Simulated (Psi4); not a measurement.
# C3H5Cl (SMILES C=C(C)Cl): B3LYP/cc-pVDZ (ints tolerance 1e-08, sweep point 4)

What is the vertical singlet–triplet gap of C3H5Cl at B3LYP/cc-pVDZ (ints tolerance 1e-08, sweep point 4)? 

The results are computed with Psi4 1.11.

4 further runs of the same task are left out: 4 set aside as unsound or not needed.

## Step 1: Starting point

C3H5Cl has 9 atoms, charge 0, and is taken as a singlet. As SMILES, `C=C(C)Cl`. The shape is that of a PBE0-D4/def2-TZVP optimisation.

Bond lengths: C1–C2 1.323 Å, C2–C3 1.486 Å, C2–Cl4 1.739 Å, C1–H5 1.081 Å, C1–H6 1.083 Å, C3–H7 1.093 Å, C3–H8 1.093 Å, C3–H9 1.091 Å. Some angles: C1–C2–C3 126.4°, C1–C2–Cl4 119.8°, C3–C2–Cl4 113.8°, C2–C1–H5 122.1°, C2–C1–H6 119.5°, C2–C3–H7 110.6°, C2–C3–H8 110.6°, C2–C3–H9 110.3°, H5–C1–H6 118.4°, H7–C3–H8 107.3°.

## Step 2: A single-point energy at B3LYP/cc-pVDZ (ints tolerance 1e-08, sweep point 4)

c3h5cl.in

```
memory 1600 mb

molecule {
  0 1
  C     -0.43711255     2.46091474    -0.89603254
  C     -0.36004952    -0.03705753    -0.80753666
  C      0.61064610    -1.60065472     1.31421003
  Cl    -1.46869514    -1.79866022    -3.35146708
  H     -1.17465376     3.46691045    -2.51463966
  H      0.25596340     3.54917022     0.69360508
  H     -0.86882048    -2.84923456     2.03355318
  H      2.16953787    -2.79807968     0.68066045
  H      1.27320298    -0.39332760     2.84766609
  units bohr
  symmetry c1
}

set {
  basis                cc-pVDZ
  reference            rks
  puream               true
  scf_type             direct
  dft_radial_points    99
  dft_spherical_points 590
  ints_tolerance       1e-08
  maxiter              60
}

e_tot, wfn = energy('b3lyp', return_wfn=True)
```

Run with:

```
$ psi4 -n 1 c3h5cl.in c3h5cl.out
```

c3h5cl.out:

```text
[...]
  Running in c1 symmetry.
[...]
  Nuclear repulsion =  149.772381533680829
[...]
  Multiplicity = 1
[...]
  Nalpha       = 20
  Nbeta        = 20
[...]
    Number of basis functions: 85
[...]
   @DF-RKS iter   1:  -577.20144138826777   -7.32065e-02   9.02523e-03 DIIS/ADIIS
[...]
   @RKS iter  11:  -577.53210043034903   -1.24675e-07   6.91227e-07 DIIS
[...]
    Orbital Energies [Eh]
    ---------------------
    Doubly Occupied:
       1A   -101.538084     2A    -10.249745     3A    -10.199824
       4A    -10.189059     5A     -9.457128     6A     -7.219370
       7A     -7.210184     8A     -7.209621     9A     -0.881204
      10A     -0.766654    11A     -0.708983    12A     -0.547137
      13A     -0.478166    14A     -0.455262    15A     -0.437437
      16A     -0.393444    17A     -0.375344    18A     -0.345249
      19A     -0.307177    20A     -0.254571
[...]
  @RKS Final Energy:  -577.53210043034903
   => Energetics <=
    Nuclear Repulsion Energy =            149.7723815336808286
    One-Electron Energy =               -1089.4331014174165375
    Two-Electron Energy =                 399.5713648679584935
    DFT Exchange-Correlation Energy =     -37.4427454145717746
    Empirical Dispersion Energy =           0.0000000000000000
    VV10 Nonlocal Energy =                  0.0000000000000000
    Total Energy =                       -577.5321004303490326
[...]
 Multipole Moments:
 ------------------------------------------------------------------------------------
     Multipole            Electronic (a.u.)      Nuclear  (a.u.)        Total (a.u.)
 ------------------------------------------------------------------------------------
 L = 1.  Multiply by 2.5417464519 to convert [e a0] to [Debye]
 Dipole X            :         -2.6586081            2.8962868            0.2376787
 Dipole Y            :         -2.5518426            2.7217043            0.1698617
 Dipole Z            :         -6.0426559            6.5806737            0.5380178
 Magnitude           :                                                    0.6122151
[...]
```

It took 18 s on 1 thread of Intel Xeon 6975P-C (Granite Rapids), shared host; peak memory 0.88 GiB.

## Step 3: The triplet at the same level

calc.in

```
memory 1600 MB

molecule mol {
  0 3
  C     -0.43711255     2.46091474    -0.89603254
  C     -0.36004952    -0.03705753    -0.80753666
  C      0.61064610    -1.60065472     1.31421003
  Cl    -1.46869514    -1.79866022    -3.35146708
  H     -1.17465376     3.46691045    -2.51463966
  H      0.25596340     3.54917022     0.69360508
  H     -0.86882048    -2.84923456     2.03355318
  H      2.16953787    -2.79807968     0.68066045
  H      1.27320298    -0.39332760     2.84766609
  units au
  symmetry c1
}

set {
  basis cc-pVDZ
  reference uks
  puream true
  scf_type direct
  dft_radial_points 99
  dft_spherical_points 590
  ints_tolerance 1e-08
  maxiter 100
}

energy_value = energy("b3lyp")
```

Run with:

```
$ psi4 -n 1 calc.in calc.out
```

calc.out:

```text
[...]
  Running in c1 symmetry.
[...]
  Nuclear repulsion =  149.772381533680829
[...]
  Multiplicity = 3
[...]
  Nalpha       = 21
  Nbeta        = 19
[...]
    Number of basis functions: 85
[...]
   @DF-UKS iter   1:  -576.78836168529585    3.39873e-01   1.12294e-02 DIIS/ADIIS
[...]
   @UKS iter  13:  -577.37338832559965   -2.07315e-07   6.68719e-07 DIIS
[...]
   @S^2 Observed:                2.006769456E+00
[...]
    Orbital Energies [Eh]
    ---------------------
    Alpha Occupied:
       1A   -101.552169     2A    -10.228572     3A    -10.195132
       4A    -10.194825     5A     -9.469701     6A     -7.230775
       7A     -7.225363     8A     -7.221883     9A     -0.893203
      10A     -0.782363    11A     -0.716462    12A     -0.556996
      13A     -0.484686    14A     -0.458296    15A     -0.447928
      16A     -0.394580    17A     -0.377259    18A     -0.364649
      19A     -0.314824    20A     -0.300254    21A     -0.100684
    Alpha Virtual:
      22A      0.038835    23A      0.067155    24A      0.105141
      25A      0.126760    26A      0.135791    27A      0.146845
[...]
  @UKS Final Energy:  -577.37338832559965
   => Energetics <=
    Nuclear Repulsion Energy =            149.7723815336808286
    One-Electron Energy =               -1089.1329804934962340
    Two-Electron Energy =                 399.4657713703523427
    DFT Exchange-Correlation Energy =     -37.4785607361365649
    Empirical Dispersion Energy =           0.0000000000000000
    VV10 Nonlocal Energy =                  0.0000000000000000
    Total Energy =                       -577.3733883255997625
[...]
 Multipole Moments:
 ------------------------------------------------------------------------------------
     Multipole            Electronic (a.u.)      Nuclear  (a.u.)        Total (a.u.)
 ------------------------------------------------------------------------------------
 L = 1.  Multiply by 2.5417464519 to convert [e a0] to [Debye]
 Dipole X            :         -2.7149369            2.8962868            0.1813499
 Dipole Y            :         -2.5786327            2.7217043            0.1430716
 Dipole Z            :         -6.1695893            6.5806737            0.4110844
 Magnitude           :                                                    0.4715376
[...]
```

Run time: 28 s. Hardware: 1 thread of Intel Xeon 6975P-C (Granite Rapids), shared host; peak memory 0.89 GiB.

## Step 4: Results

Level: B3LYP/cc-pVDZ (ints tolerance 1e-08, sweep point 4).

| quantity | value |
| --- | --- |
| singlet: total energy | -577.53210 Eh |
| singlet: dipole moment | 1.56 D |
| singlet: HOMO energy | -6.93 eV |
| singlet: LUMO energy | 0.09 eV |
| singlet: HOMO–LUMO gap | 7.01 eV |
| triplet: total energy | -577.37339 Eh |
| triplet: dipole moment | 1.20 D |
| triplet: HOMO energy (highest over α and β) | -2.74 eV |
| triplet: ⟨S²⟩ | 2.007 |
| vertical energy of the triplet above the singlet | 4.319 eV |

What this shows: At this shape the triplet lies 4.32 eV (417 kJ/mol) above the singlet.
